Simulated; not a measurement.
Mulliken charges of `NC(O)=S` from PBE/def2-TZVPP (PBE0-D4/def2-TZVP geometry).

```
atom   x (Å)   y (Å)   z (Å)  charge (e)
  N1  -0.454   0.919  -0.119      -0.235
  C2  -0.041  -0.339   0.051       0.245
  O3   1.291  -0.425  -0.043      -0.225
  S4  -1.011  -1.638   0.340      -0.381
  H5  -1.435   1.116  -0.072       0.199
  H6   0.207   1.656  -0.293       0.186
  H7   1.506  -1.358   0.091       0.211
```

Question: By hand: the dipole of these point charges (1 e Å = 4.8032 D).

Answer: Σ q r = (0.262, 0.664, -0.129) e Å, of length 0.725 e Å = 3.48 D.

Question: How does the dipole of the full density compare? (Estimate.)

Answer: The calculation gave: (0.247, 0.623, -0.122) e Å, 3.27 D; the point charges give 1.06 times that, at 0° from its direction.

Point charges leave out the atoms' own dipoles, such as those of lone pairs, and Mulliken's split depends on the basis, so the close match here is no proof of good charges.

Wall-clock times of runs on this molecule (7 atoms): PBE0-D4/def2-TZVPP single point, 2.6 s; PBE0-D4/def2-TZVP relaxation, 23 s; PBE0-D4/def2-TZVP vibrational analysis, 78 s. They ran on 2 threads of Arm Neoverse V1. The hosts were shared, and the program was a development build.
